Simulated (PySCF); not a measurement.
AlF₃, charge +2, as a closed-shell singlet (not shown to be the ground state: a triplet with two unpaired electrons on the fluorines may lie lower), at a GFN2-xTB geometry of the parent state (such geometries of metal compounds can be far from the true shape) (a state made from the parent by changing its charge).

PySCF was given this input:
```python
from pyscf import gto, scf, dft

mol = gto.M(
    atom='''
Al    0.00000000   -0.00000000   -0.00000000
F    -0.02093275    1.63085400    0.03791596
F     1.42318261   -0.79710311   -0.02717492
F    -1.40224986   -0.83375089   -0.01074104
''',
    basis='sto-3g',
    charge=2,
    verbose=5,
)

mf = dft.RKS(mol)
mf.xc = 'camb3lyp'
mf.kernel()
```

Question: What is the computed HOMO energy (CAMB3LYP/STO-3G in PySCF)?

Answer: -26.03 eV

Question: Estimate the Mulliken (on the basis functions themselves) charges in atom order that CAMB3LYP/STO-3G returns for this input.

Answer: Al1 1.50, F2 0.17, F3 0.17, F4 0.17

Question: Predict the nuclear repulsion energy from CAMB3LYP/STO-3G.

Answer: 159.3589 Eh

Question: Give the HOMO-LUMO gap at the level CAMB3LYP/STO-3G.

Answer: 3.58 eV
